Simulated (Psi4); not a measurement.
# HF/STO-3G run of C3H4F2 (SMILES F/C=C\CF)

What is the energy change on altering one bond length of C3H4F2 at HF/STO-3G? 

The results are computed with Psi4 1.11.

1 further run of the same task is left out (set aside as unsound or not needed).

### Step 1. The system as given

C3H4F2: 9 atoms, total charge 0, spin state singlet. SMILES: `F/C=C\CF`. Geometry: relaxed at PBE0-D4/def2-TZVP. This is one conformer, not always the lowest.

Bond lengths: F1–C2 1.336 Å, C2–C3 1.320 Å, C3–C4 1.485 Å, C4–F5 1.387 Å, C2–H6 1.084 Å, C3–H7 1.084 Å, C4–H8 1.095 Å, C4–H9 1.091 Å. Some angles: F1–C2–C3 122.6°, C2–C3–C4 124.9°, C3–C4–F5 109.9°, F1–C2–H6 112.2°, C3–C2–H6 125.2°, C2–C3–H7 117.2°, C4–C3–H7 117.9°, C3–C4–H8 111.0°, C3–C4–H9 111.5°, F5–C4–H8 107.0°.

### Step 2. Energy and forces at HF/STO-3G

calc.dat reads:

```
memory 2200 mb

molecule system {
  F     -1.771300     0.696200    -0.764200
  C     -0.756800    -0.083800    -1.148800
  C      0.269900    -0.355400    -0.364300
  C      0.439500     0.155200     1.019400
  F      1.656600     0.811400     1.133700
  H     -0.888900    -0.458700    -2.156900
  H      1.042400    -1.001300    -0.765600
  H      0.449800    -0.666700     1.742700
  H     -0.352600     0.856800     1.286900
  symmetry c1
}

set {
  basis STO-3G
  puream true
  e_convergence 1e-09
  d_convergence 1e-08
  scf_type pk
}

gradient('hf')
```

Command:

```bash
$ psi4 calc.dat calc.out -n 1
```

calc.out:

```text
[...]
  Running in c1 symmetry.
[...]
  Nuclear repulsion =  168.442552110584870
[...]
  Multiplicity = 1
[...]
  Nalpha       = 20
  Nbeta        = 20
[...]
    Number of basis functions: 29
[...]
   @RHF iter   1:  -310.45730268764623   -2.88582e+00   1.24168e-02 DIIS/ADIIS
[...]
   @RHF iter  11:  -310.56136541073778   -3.97904e-13   3.59183e-09 DIIS
[...]
    Orbital Energies [Eh]
    ---------------------
    Doubly Occupied:
       1A    -25.970972     2A    -25.916458     3A    -11.121602
       4A    -11.113230     5A    -11.033721     6A     -1.527084
       7A     -1.478720     8A     -1.024342     9A     -0.881459
      10A     -0.732261    11A     -0.667629    12A     -0.604307
      13A     -0.599124    14A     -0.554448    15A     -0.528711
      16A     -0.513076    17A     -0.458917    18A     -0.415042
      19A     -0.407390    20A     -0.306743
[...]
  @RHF Final Energy:  -310.56136541073778
   => Energetics <=
    Nuclear Repulsion Energy =            168.4425521105848702
    One-Electron Energy =                -766.2973630589890490
    Two-Electron Energy =                 287.2934455376664005
    Total Energy =                       -310.5613654107377783
[...]
 Multipole Moments:
 ------------------------------------------------------------------------------------
     Multipole            Electronic (a.u.)      Nuclear  (a.u.)        Total (a.u.)
 ------------------------------------------------------------------------------------
 L = 1.  Multiply by 2.5417464519 to convert [e a0] to [Debye]
 Dipole X            :         -0.5882177            0.4028085           -0.1854092
 Dipole Y            :          2.7554748           -3.1846751           -0.4292003
 Dipole Z            :          0.0615508           -0.2769026           -0.2153518
 Magnitude           :                                                    0.5147484
[...]
  -Total Gradient:
     Atom            X                  Y                   Z
    ------   -----------------  -----------------  -----------------
       1        0.017073786070    -0.013473845562    -0.007534135503
       2       -0.013468329111     0.003486267736    -0.009083149099
       3        0.011251848000     0.018321126970     0.043947563523
       4       -0.015531328227    -0.012743504130    -0.025367502879
       5       -0.007934277612    -0.005445888721    -0.001246700415
       6       -0.005702543445     0.006272168258     0.006980605899
       7       -0.000146312339    -0.001736541999    -0.004138528523
       8        0.006022991795     0.004801163508    -0.002918919611
       9        0.008434164869     0.000519053940    -0.000639233393
[...]
```

Run time: 2.8 s. Hardware: 1 thread of AMD EPYC 7R43 (Zen 3), shared host; peak memory 0.17 GiB.

### Step 3. The distorted shape at the same level

c3h4f2.py reads:

```python
import psi4

psi4.set_memory(2200000000)
psi4.set_num_threads(1)
psi4.set_output_file('run.log', False)

m = psi4.geometry("""
0 1
F     -2.582881     1.320185    -0.456527
C     -0.756800    -0.083800    -1.148800
C      0.269900    -0.355400    -0.364300
C      0.439500     0.155200     1.019400
F      1.656600     0.811400     1.133700
H     -0.888900    -0.458700    -2.156900
H      1.042400    -1.001300    -0.765600
H      0.449800    -0.666700     1.742700
H     -0.352600     0.856800     1.286900
units angstrom
symmetry c1
""")

psi4.set_options({
    'puream': True,
    'e_convergence': 1e-09,
    'd_convergence': 1e-08,
    'scf_type': 'pk',
})

e_tot = psi4.gradient("scf/STO-3G")
print('gradient / Eh bohr^-1')
print(e_tot.np.round(6))
for k, v in sorted(psi4.core.scalar_variables().items()):
    print(f'{k:45s} {v:18.10f}')
```

Command:

```bash
$ python c3h4f2.py
```

run.log:

```text
[...]
  Running in c1 symmetry.
[...]
  Nuclear repulsion =  150.372783161597596
[...]
  Multiplicity = 1
[...]
  Nalpha       = 20
  Nbeta        = 20
[...]
    Number of basis functions: 29
[...]
   @RHF iter   1:  -309.91242141851723   -2.85925e+00   1.32741e-02 ADIIS/DIIS
[...]
   @RHF iter  16:  -310.24937446548006   -6.42331e-12   9.02098e-09 DIIS
[...]
    Orbital Energies [Eh]
    ---------------------
    Doubly Occupied:
       1A    -25.925123     2A    -25.874196     3A    -11.130073
       4A    -11.057436     5A    -11.055076     6A     -1.486130
       7A     -1.361704     8A     -1.033191     9A     -0.883459
      10A     -0.718582    11A     -0.644633    12A     -0.585655
      13A     -0.568996    14A     -0.528449    15A     -0.433766
      16A     -0.432905    17A     -0.424161    18A     -0.421604
      19A     -0.345437    20A     -0.260381
[...]
  @RHF Final Energy:  -310.24937446548006
   => Energetics <=
    Nuclear Repulsion Energy =            150.3727831615975958
    One-Electron Energy =                -730.9024009525774090
    Two-Electron Energy =                 270.2802433254997823
    Total Energy =                       -310.2493744654800594
[...]
 Multipole Moments:
 ------------------------------------------------------------------------------------
     Multipole            Electronic (a.u.)      Nuclear  (a.u.)        Total (a.u.)
 ------------------------------------------------------------------------------------
 L = 1.  Multiply by 2.5417464519 to convert [e a0] to [Debye]
 Dipole X            :         -1.3948263            1.5365885            0.1417622
 Dipole Y            :          3.4338276           -4.0563831           -0.6225556
 Dipole Z            :          0.4979661           -0.7067222           -0.2087561
 Magnitude           :                                                    0.6717522
[...]
  -Total Gradient:
     Atom            X                  Y                   Z
    ------   -----------------  -----------------  -----------------
       1       -0.099916106787     0.076091921419     0.036058814974
       2        0.058028534012    -0.059164542449    -0.053280147024
       3        0.048239701194    -0.002708506626     0.047106211694
       4       -0.019883546576    -0.014270780313    -0.032795884778
       5       -0.007596524332    -0.004907184709    -0.000779311569
       6        0.011283845853    -0.003224784736     0.007786644361
       7       -0.005146230483     0.002115890542    -0.001841334585
       8        0.006121209916     0.005347441615    -0.002456566068
       9        0.008869117205     0.000720545257     0.000201572993
[...]
```

The script printed:

```text
gradient / Eh bohr^-1
[[-0.099916  0.076092  0.036059]
 [ 0.058029 -0.059165 -0.05328 ]
 [ 0.04824  -0.002709  0.047106]
 [-0.019884 -0.014271 -0.032796]
 [-0.007597 -0.004907 -0.000779]
 [ 0.011284 -0.003225  0.007787]
 [-0.005146  0.002116 -0.001841]
 [ 0.006121  0.005347 -0.002457]
 [ 0.008869  0.000721  0.000202]]
CURRENT ENERGY                                   -310.2493744655
CURRENT REFERENCE ENERGY                         -310.2493744655
DD SOLVATION ENERGY                                 0.0000000000
HF KINETIC ENERGY                                 307.7622879684
HF POTENTIAL ENERGY                              -618.0116624339
HF TOTAL ENERGY                                  -310.2493744655
HF VIRIAL RATIO                                     2.0080811932
NUCLEAR REPULSION ENERGY                          150.3727831616
ONE-ELECTRON ENERGY                              -730.9024009526
PCM POLARIZATION ENERGY                             0.0000000000
PE ENERGY                                           0.0000000000
SCF ITERATION ENERGY                             -310.2493744655
SCF ITERATIONS                                     16.0000000000
SCF TOTAL ENERGY                                 -310.2493744655
TWO-ELECTRON ENERGY                               270.2802433255
```

Run time: 3.3 s. Hardware: 1 thread of AMD EPYC 7R43 (Zen 3), shared host; peak memory 0.17 GiB.

### Step 4. Summary of results

Level: HF/STO-3G.

| quantity | value |
| --- | --- |
| first shape: total energy | -310.56137 Eh |
| first shape: dipole moment | 1.31 D |
| first shape: HOMO energy | -8.35 eV |
| first shape: LUMO energy | 8.12 eV |
| first shape: HOMO–LUMO gap | 16.47 eV |
| first shape: largest force on an atom | 2.516 eV/Å |
| distorted shape: total energy | -310.24937 Eh |
| distorted shape: dipole moment | 1.71 D |
| distorted shape: HOMO energy | -7.09 eV |
| distorted shape: LUMO energy | 2.66 eV |
| distorted shape: HOMO–LUMO gap | 9.75 eV |
| distorted shape: largest force on an atom | 6.719 eV/Å |
| energy change with the F1–C2 bond stretched from 1.336 to 2.405 Å | 8.490 eV |

One bond (distorted shape) is far stretched, which a spin-restricted single reference describes badly; a broken-symmetry solution may lie lower. With the F1–C2 bond stretched from 1.336 to 2.405 Å the energy rises by 8.49 eV (196 kcal/mol). The first shape isn't relaxed at this level, so the change isn't measured from a minimum. A restricted reference can't describe the breaking bond well at this length. The minimal basis adds a large error of its own. The largest force (first shape) is 2.52 eV/Å: the shape isn't a stationary point for this species at this level.
